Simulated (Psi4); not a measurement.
**O2 (SMILES O=O) at UBP86/def2-TZVP (sweep point 5)**

Aim: the vertical electron affinity of O2 at UBP86/def2-TZVP (sweep point 5), from 2 runs. 

Program for the calculation: Psi4 1.11.

4 further runs of the same task are left out: 4 set aside as unsound or not needed.

**1. The structure to begin with**

The species is O2 (2 atoms), meant as a triplet with charge 0. As SMILES, `O=O`. The shape is that of a PBE0-D4/def2-TZVP optimisation.

Bond lengths: O1–O2 1.193 Å.

**2. The energy at UBP86/def2-TZVP (sweep point 5)**

File input.inp:

```
memory 1600 MB

molecule {
  0 3
  O      0.96290995    -0.31152135     0.49595862
  O     -0.96290995     0.31152135    -0.49595862
  units bohr
  symmetry c1
}

set reference uks
set puream true
set scf_type pk
set dft_radial_points 75
set dft_spherical_points 302
set maxiter 100

energy('bp86/def2-TZVP')
print_variables()
```

Launch:

```console
psi4 input.inp input.out -n 1
```

input.out:

```text
[...]
  Running in c1 symmetry.
[...]
  Nuclear repulsion =   28.392993031497380
[...]
  Multiplicity = 3
[...]
  Nalpha       = 9
  Nbeta        = 7
[...]
    Number of basis functions: 62
[...]
   @UKS iter   1:  -150.37036653956841   -2.20460e-01   4.71268e-03 ADIIS/DIIS
[...]
   @UKS iter   6:  -150.39786456914592   -4.46576e-08   7.29241e-07 DIIS
[...]
   @S^2 Observed:                2.004184170E+00
[...]
    Orbital Energies [Eh]
    ---------------------
    Alpha Occupied:
       1A    -18.919899     2A    -18.919860     3A     -1.221839
       4A     -0.749259     5A     -0.504025     6A     -0.504025
       7A     -0.500436     8A     -0.246881     9A     -0.246881
    Alpha Virtual:
      10A      0.137243    11A      0.282195    12A      0.336480
      13A      0.336480    14A      0.374037    15A      0.397336
      16A      0.447256    17A      0.447256    18A      0.704900
      19A      1.134145    20A      1.134145    21A      1.227391
      22A      1.227391    23A      1.535967    24A      1.535968
      25A      1.760818    26A      2.008968    27A      2.008968
[...]
  @UKS Final Energy:  -150.39786456914592
   => Energetics <=
    Nuclear Repulsion Energy =             28.3929930314973795
    One-Electron Energy =                -262.5485193039826299
    Two-Electron Energy =                 100.8199871005301418
    DFT Exchange-Correlation Energy =     -17.0623253971908184
    Empirical Dispersion Energy =           0.0000000000000000
    VV10 Nonlocal Energy =                  0.0000000000000000
    Total Energy =                       -150.3978645691459235
[...]
 Multipole Moments:
 ------------------------------------------------------------------------------------
     Multipole            Electronic (a.u.)      Nuclear  (a.u.)        Total (a.u.)
 ------------------------------------------------------------------------------------
 L = 1.  Multiply by 2.5417464519 to convert [e a0] to [Debye]
 Dipole X            :          0.0000000            0.0000000            0.0000000
 Dipole Y            :         -0.0000000            0.0000000           -0.0000000
 Dipole Z            :          0.0000000            0.0000000            0.0000000
 Magnitude           :                                                    0.0000000
[...]
```

Run time: 3.9 s. Hardware: 1 thread of Intel Xeon at 2.70GHz, shared host; peak memory 0.3 GiB.

**3. The doublet anion at the same level**

File job.inp:

```
memory 1.6 GB

molecule {
  -1 2
  O      0.96290995    -0.31152135     0.49595862
  O     -0.96290995     0.31152135    -0.49595862
  units au
  symmetry c1
}

set {
  basis                def2-TZVP
  reference            uks
  puream               true
  scf_type             pk
  dft_radial_points    75
  dft_spherical_points 302
  maxiter              100
}

e_tot = energy('bp86')
```

Launch:

```console
psi4 job.inp job.out -n 1
```

job.out:

```text
[...]
  Running in c1 symmetry.
[...]
  Nuclear repulsion =   28.392993031497380
[...]
  Multiplicity = 2
[...]
  Nalpha       = 9
  Nbeta        = 8
[...]
    Number of basis functions: 62
[...]
   @UKS iter   1:  -150.18299726948044   -3.30903e-02   1.12268e-02 DIIS/ADIIS
[...]
   @UKS iter   7:  -150.37677644846389   -3.79565e-08   6.94086e-07 DIIS
[...]
   @S^2 Observed:                7.519084871E-01
[...]
    Orbital Energies [Eh]
    ---------------------
    Alpha Occupied:
       1A    -18.470439     2A    -18.470397     3A     -0.799317
       4A     -0.335826     5A     -0.110082     6A     -0.101032
       7A     -0.072433     8A      0.148018     9A      0.188368
    Alpha Virtual:
      10A      0.467295    11A      0.585809    12A      0.627755
      13A      0.645008    14A      0.683430    15A      0.724008
      16A      0.725784    17A      0.742013    18A      0.993237
      19A      1.520947    20A      1.521009    21A      1.602529
      22A      1.629051    23A      1.923694    24A      1.923712
      25A      2.122802    26A      2.369113    27A      2.385395
[...]
  @UKS Final Energy:  -150.37677644846389
   => Energetics <=
    Nuclear Repulsion Energy =             28.3929930314973795
    One-Electron Energy =                -269.0276684624492418
    Two-Electron Energy =                 107.6874176812839323
    DFT Exchange-Correlation Energy =     -17.4295186987959632
    Empirical Dispersion Energy =           0.0000000000000000
    VV10 Nonlocal Energy =                  0.0000000000000000
    Total Energy =                       -150.3767764484638860
[...]
 Multipole Moments:
 ------------------------------------------------------------------------------------
     Multipole            Electronic (a.u.)      Nuclear  (a.u.)        Total (a.u.)
 ------------------------------------------------------------------------------------
 L = 1.  Multiply by 2.5417464519 to convert [e a0] to [Debye]
 Dipole X            :         -0.0000000            0.0000000           -0.0000000
 Dipole Y            :         -0.0000000            0.0000000           -0.0000000
 Dipole Z            :         -0.0000000            0.0000000           -0.0000000
 Magnitude           :                                                    0.0000000
[...]
```

It took 4.5 s on 1 thread of Intel Xeon at 2.70GHz, shared host; peak memory 0.3 GiB.

**4. Results**

Level: UBP86/def2-TZVP (sweep point 5).

```
                                         quantity          value
                         triplet O2: total energy  -150.39786 Eh
                        triplet O2: dipole moment         0.00 D
   triplet O2: HOMO energy (highest over α and β)       -6.72 eV
    triplet O2: LUMO energy (lowest over α and β)       -4.43 eV
                                 triplet O2: ⟨S²⟩          2.004
                      doublet anion: total energy  -150.37678 Eh
doublet anion: HOMO energy (highest over α and β)        5.45 eV
 doublet anion: LUMO energy (lowest over α and β)        5.78 eV
                              doublet anion: ⟨S²⟩          0.752
vertical electron affinity (to the doublet anion)      -0.574 eV
```

The anion lies 0.57 eV (55.4 kJ/mol) above the neutral: the electron isn't bound at this level, and such a value depends on the basis. Without diffuse functions anions come out too high. The HOMO (doublet anion) lies at positive energy, 5.45 eV, as semi-local functionals often give for anions; only total energies tell whether the electron is bound.
